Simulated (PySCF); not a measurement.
**Telling isomers of C4H3NO2 apart by NMR**

[PySCF 2.14: couplings computed with B3LYP/pcJ-1 (spin–dipole term left out of most H,H and C,H couplings); PBE0/pcSseg-1 with gauge-including orbitals; structure optimised with GFN2-xTB; in vacuum; a single conformation; relativity neglected; equivalent nuclei averaged]

References, each an isolated molecule treated in the same way: ¹H (σref 31.72), ¹³C (σref 186.93) vs TMS. Multiplet labels drop J under 1 Hz and among equivalent protons, and merge close values. Unscaled 3J(H,H) run several per cent high. Where no couplings were computed, multiplicities follow the n + 1 count of equivalent neighbours, and m marks all less simple cases (inequivalent or close neighbours, rings, F or P nearby). Acid and N–H amide carbonyl carbons lie up to 10 ppm further downfield in solution (hydrogen bonding). Shifts are as computed. Against solution values, carbons near 30 ppm lie about +3 ppm off and those near 130 ppm about +5 ppm (rms about the fit 2.1 ppm; single classes can miss by 10 ppm). Of 1328 compounds with measured shifts, 309 miss one by over three times the rms of a fit or turn the order of signals round; such compounds aren't used in these exercises. Signals without a measured value on file couldn't be tested in this way; 1H shifts scatter by 0.2 ppm about their fit, and single ones miss by 0.5 ppm. OH and NH positions are gas-phase values without hydrogen bonding to other molecules.

(1) Tabulate the signals of `O=C1C=CC(=O)N1`, `N#C[C@@H]1OCC1=O` and their relative energies.

(2) What is the quickest way to tell O=C1C=CC(=O)N1 from N#C[C@@H]1OCC1=O?

Answers

(1) 
```tsv
SMILES	carbon types	δC	δH	E rel. (kcal/mol)
O=C1C=CC(=O)N1	2×C 2×CH	173.8, 142.2	6.70 (d, 2H), 6.23 (br, 1H)	0.0
N#C[C@@H]1OCC1=O	2×C 1×CH 1×CH2	199.6, 116.4, 95.8, 89.3	5.84 (m, 1H), 5.77 (s, 1H), 5.69 (m, 1H)	57.8
```

Energies are electronic energies at PBE0/pcSseg-1 on these geometries, without zero-point or thermal terms, each for the one conformer computed, which needn't be the lowest.

(2) Count the carbon signals: 2 against 4. The first has a β carbon of a C=C–C=O unit (CH) at 142.2 ppm, the second an sp3 CH2 bonded to O, α to a carbonyl at 95.8 ppm. Their most deshielded carbons lie at 173.8 and 199.6 ppm. In the proton spectra the most deshielded non-exchanging signals are 6.70 (d, J = 1.4 Hz, 2H) and 5.84 (m, 1H).

Wall time of the runs with 10 atoms in the input: PBE0/pcSseg-1 NMR shielding (2 runs), 8.7 to 15 s each; B3LYP/pcJ-1 indirect spin-spin coupling, 18 s. They ran on one thread of Arm Neoverse V1 (where recorded). The times give a sense of scale, and aren't a controlled comparison. Some hosts were shared with other jobs.
